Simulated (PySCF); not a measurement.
Consider 3,3-dimethylcyclopropene, `CC1(C)C=C1` (C5H8). Optimised structure (Å), atoms numbered from 1:
```
C    -0.2380    1.4351    0.0964
C    -0.0896   -0.0715   -0.0158
C     1.3536   -0.5360    0.0619
C    -1.1915   -0.9699    0.4756
C    -1.0869   -0.8631   -0.8165
H     0.1680    1.8039    1.0537
H    -1.2934    1.7378    0.0345
H     0.3128    1.9492   -0.7097
H     1.4253   -1.6305   -0.0170
H     1.9568   -0.0947   -0.7498
H     1.8184   -0.2306    1.0148
H    -1.6964   -1.3915    1.3422
H    -1.4412   -1.1316   -1.8096
```

Level of theory: ωB97X-D3(BJ)/ma-def2-TZVP single points in PySCF, grid level 2; every species was optimised with PBE0-D3(BJ)/ma-def2-SVP. The prefix ma- adds one diffuse s and one diffuse p function on all atoms but H. Zero-point and thermal terms (298.15 K, 1 bar) come from unscaled PBE0-D3(BJ)/ma-def2-SVP harmonic frequencies, with soft modes damped to free rotors in the entropy.

**Question.** Rank these of its positions by gas-phase deprotonation enthalpy, most acidic first.
A. C4 (alkene carbon)
B. C1 (methyl carbon)

**Answer.** A (1617 kJ/mol), B (1715 kJ/mol).

**Question.** For C4 (alkene carbon), what are ΔE (electronic) and ΔG(298 K) of the loss of the proton?

**Answer.** ΔE = 1649 and ΔG = 1583 kJ/mol, beside ΔH = 1617 kJ/mol. The product is `CC1(C)[C-]=C1`.

**Question.** Of those listed, which site of deprotonation is favoured in dichloromethane (IEF-PCM), and by how much?

**Answer.** C4 (alkene carbon), by 117 kJ/mol over C1 (methyl carbon); the gas phase favours the same one.

Cost: the PySCF run behind this (13 atoms in its input) needed 14 min (wall time) on one thread of Arm Neoverse V1, with a peak memory of 0.83 GiB. The host was shared with other jobs, which can slow a run.
